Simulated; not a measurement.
**Pulling the pair apart**

The pair of HCl (SMILES Cl, atoms 1–2) and C2H4O (SMILES CC=O, atoms 3–9), both closed shells, in one local arrangement (a lower one may exist), relaxed at PBE0-D4/def2-TZVP:

```
atom    x (Å)    y (Å)    z (Å)
 Cl1   0.0328   0.4610  -3.4732
  H2  -0.0923  -0.2682  -2.3876
  C3   0.0059  -0.0946   1.4784
  C4   0.0067   0.0355  -0.0012
  O5  -0.1862  -0.8832  -0.7610
  H6  -0.1935  -1.1200   1.7845
  H7  -0.7454   0.5820   1.8978
  H8   0.9731   0.2385   1.8680
  H9   0.1990   1.0491  -0.4056
```

C2H4O is shifted rigidly along the line between the mean atom positions of the two fragments (negative: closer). Counterpoise interaction energies in kJ/mol. Basis: def2-TZVPPD; cores frozen in the correlated methods.

| shift (Å) | r2SCAN-D4 | wB97M-V | PBE-D4 |
| --- | --- | --- | --- |
| -0.17 | -31.5 | -24.0 | -30.7 |
| -0.09 | -33.4 | -27.2 | -33.0 |
| 0.00 | -33.7 | -28.6 | -33.7 |
| 0.09 | -33.0 | -28.8 | -33.2 |
| 0.21 | -31.0 | -27.9 | -31.4 |
| 0.44 | -25.9 | -24.1 | -26.5 |
| 0.87 | -16.7 | -16.1 | -17.4 |
| 1.74 | -7.1 | -7.1 | -7.4 |

Q: What does CCSD(T) give at these shifts? (An estimate is asked for; the value comes from the calculation.)

A: Computed: -18.5, -22.3, -24.4, -25.2, -24.9, -22.1, -15.3, -6.8 kJ/mol. For zero shift, CCSD(T) at an estimated basis limit (MP2 extrapolated from triple and quadruple zeta, plus CCSD(T) − MP2 in triple zeta) gives -28.0 kJ/mol. These are counterpoise interaction energies, counted from the two frozen fragments.

The T1 diagnostic stays at or below 0.014.

For scale, one of the runs: CCSD(T)/def2-TZVPPD, 250 basis functions, launched by `dft run in.yaml --threads 4 --pin off --events-out ev --progress --plain --max-ram 9574MiB`. Hardware: 4 CPU threads of an AMD EPYC 9B45, shared host. Wall time 45 s; peak host memory 5.3 GiB.
